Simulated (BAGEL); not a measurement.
# [CF3]− (SMILES F[C-](F)F) at HF/cc-pVTZ (density fitting with qzvpp-jkfit)

What is the vertical ionisation energy of [CF3]− at HF/cc-pVTZ (density fitting with qzvpp-jkfit)? 

The calculation is run with BAGEL 1.2.2.

## 1. The molecule

[CF3]−: 4 atoms, total charge -1, spin state singlet. SMILES: `F[C-](F)F`. The coordinates come from a PBE0-D4/def2-TZVPD relaxation.

Bond lengths: F1–C2 1.420 Å, C2–F3 1.420 Å, C2–F4 1.420 Å. Angles: F1–C2–F3 100.0°, F1–C2–F4 100.0°, F3–C2–F4 100.0°.

## 2. The energy at HF/cc-pVTZ (density fitting with qzvpp-jkfit)

Input file input.json:

```json
{ "bagel": [

{
  "title": "molecule",
  "basis": "cc-pvtz.json",
  "df_basis": "qzvpp-jkfit",
  "angstrom": true,
  "geometry": [
    { "atom": "F", "xyz": [   -1.222100,    0.038800,    0.331900 ] },
    { "atom": "C", "xyz": [   -0.066700,   -0.100500,   -0.481500 ] },
    { "atom": "F", "xyz": [    0.670200,   -1.034400,    0.293700 ] },
    { "atom": "F", "xyz": [    0.618700,    1.096100,   -0.144200 ] }
  ]
},
{
  "title": "hf",
  "charge": -1
},
{
  "title": "print",
  "file": "orbitals.molden",
  "orbitals": true
}

]}
```

The basis set cc-pVTZ is read from a file made from the Basis Set Exchange's data (not shown).

The run is started by

```
$ BAGEL_NUM_THREADS=1 BAGEL input.json > input.out
```

Standard output:

```text
* using 1 threads per process

  ===============================================================
  ===============================================================

  *** Geometry ***

  { "atom" : "F", "xyz" : [     -2.309434,      0.073321,      0.627200 ] },
  { "atom" : "C", "xyz" : [     -0.126045,     -0.189917,     -0.909903 ] },
  { "atom" : "F", "xyz" : [      1.266494,     -1.954733,      0.555013 ] },
  { "atom" : "F", "xyz" : [      1.169174,      2.071329,     -0.272499 ] },

  Number of auxiliary basis functions:      306

  Since a DF basis is specified, we compute 2- and 3-index integrals:
    o Being stored without compression. Storage requirement is 0.035 GB

  Number of basis functions:      120
  Number of electrons      :       33

    * METHOD: MOLECULE                             0.10

  *** RHF ***

  === Nuclear Repulsion ===
   119.4832275984

      * DIIS with orbital gradients will be used.

  === RHF iteration (cc-pvtz.json) ===
      0       -335.83760449          0.02204469           0.04
      1       -336.08321993          0.01673430           0.03
      2       -336.25742763          0.00168271           0.04
      3       -336.26226854          0.00058300           0.04
      4       -336.26282688          0.00018334           0.04
      5       -336.26292212          0.00002449           0.04
      6       -336.26292316          0.00000463           0.04
      7       -336.26292320          0.00000154           0.04
      8       -336.26292320          0.00000049           0.04
      9       -336.26292321          0.00000020           0.04
     10       -336.26292321          0.00000004           0.03
     11       -336.26292321          0.00000002           0.03
     12       -336.26292321          0.00000001           0.03
     13       -336.26292321          0.00000000           0.03
    * SCF iteration converged.

    * Permanent dipole moment:
           (   -0.061044,    -0.092203,    -0.439020) a.u.

    * METHOD: HF                                   0.58

    * METHOD: PRINT                                0.01

  ===============================================================
```

Run time: 1 s. Hardware: 1 thread of Intel Xeon 6975P-C (Granite Rapids), shared host; peak memory 0.1 GiB.

## 3. Doublet neutral CF3, same level

Input file input.json:

```json
{ "bagel" : [

{
  "title" : "molecule",
  "basis" : "cc-pvtz.json",
  "df_basis" : "qzvpp-jkfit",
  "angstrom" : true,
  "geometry" : [
    { "atom" : "F", "xyz" : [   -1.222100,    0.038800,    0.331900 ] },
    { "atom" : "C", "xyz" : [   -0.066700,   -0.100500,   -0.481500 ] },
    { "atom" : "F", "xyz" : [    0.670200,   -1.034400,    0.293700 ] },
    { "atom" : "F", "xyz" : [    0.618700,    1.096100,   -0.144200 ] }
  ]
},
{
  "title" : "uhf",
  "nopen" : 1
},
{
  "title" : "print",
  "file" : "orbitals.molden",
  "orbitals" : true
}

]}
```

The basis set cc-pVTZ is read from a file made from the Basis Set Exchange's data (not shown).

The run is started by

```
$ BAGEL_NUM_THREADS=1 BAGEL input.json > input.out
```

Standard output:

```text
* using 1 threads per process

  ===============================================================
  ===============================================================

  *** Geometry ***

  { "atom" : "F", "xyz" : [     -2.309434,      0.073321,      0.627200 ] },
  { "atom" : "C", "xyz" : [     -0.126045,     -0.189917,     -0.909903 ] },
  { "atom" : "F", "xyz" : [      1.266494,     -1.954733,      0.555013 ] },
  { "atom" : "F", "xyz" : [      1.169174,      2.071329,     -0.272499 ] },

  Number of auxiliary basis functions:      306

  Since a DF basis is specified, we compute 2- and 3-index integrals:
    o Being stored without compression. Storage requirement is 0.035 GB

  Number of basis functions:      120
  Number of electrons      :       33

    * METHOD: MOLECULE                             0.10

  *** Open-shell HF ***

  === Nuclear Repulsion ===
   119.4832275984

      * DIIS with orbital gradients will be used.

  === UHF iteration (cc-pvtz.json) ===
      0       -335.74036874          0.05048993           0.07
      1       -335.94320583          0.04366448           0.07
      2       -336.07680840          0.02922250           0.07
      3       -336.19834765          0.00150378           0.08
      4       -336.19982935          0.00053366           0.08
      5       -336.20004099          0.00021000           0.08
      6       -336.20009162          0.00006683           0.08
      7       -336.20010918          0.00003127           0.08
      8       -336.20011739          0.00001568           0.08
      9       -336.20012027          0.00000737           0.08
     10       -336.20012089          0.00000319           0.08
     11       -336.20012091          0.00000102           0.07
     12       -336.20012092          0.00000046           0.08
     13       -336.20012092          0.00000013           0.07
     14       -336.20012092          0.00000006           0.08
     15       -336.20012092          0.00000004           0.08
     16       -336.20012092          0.00000003           0.08
     17       -336.20012092          0.00000002           0.08
     18       -336.20012092          0.00000001           0.08
     19       -336.20012092          0.00000000           0.08
    * SCF iteration converged.

    * S^2 (UHF) is 0.7564

    * Permanent dipole moment:
           (    0.097370,     0.146503,     0.703487) a.u.

    * METHOD: UHF                                  1.58

    * METHOD: PRINT                                0.01

  ===============================================================
```

Run time: 2 s. Hardware: 1 thread of Intel Xeon 6975P-C (Granite Rapids), shared host; peak memory 0.1 GiB.

## 4. What came out

Level: HF/cc-pVTZ (density fitting with qzvpp-jkfit).

| quantity | value |
| --- | --- |
| singlet [CF3]−: total energy | -336.26292 Eh |
| singlet [CF3]−: HOMO energy | -3.46 eV |
| singlet [CF3]−: LUMO energy | 14.03 eV |
| singlet [CF3]−: HOMO–LUMO gap (to an unbound level, set by the basis) | 17.49 eV |
| doublet neutral CF3: total energy | -336.20012 Eh |
| doublet neutral CF3: dipole moment | 1.84 D |
| doublet neutral CF3: ⟨S²⟩ | 0.756 |
| vertical detachment energy (to the doublet neutral) | 1.709 eV |

What this shows: Removing an electron at fixed nuclei costs 1.71 eV (39 kcal/mol). The negative HOMO energy of the first species, 3.46 eV, lies 1.75 eV above that difference.
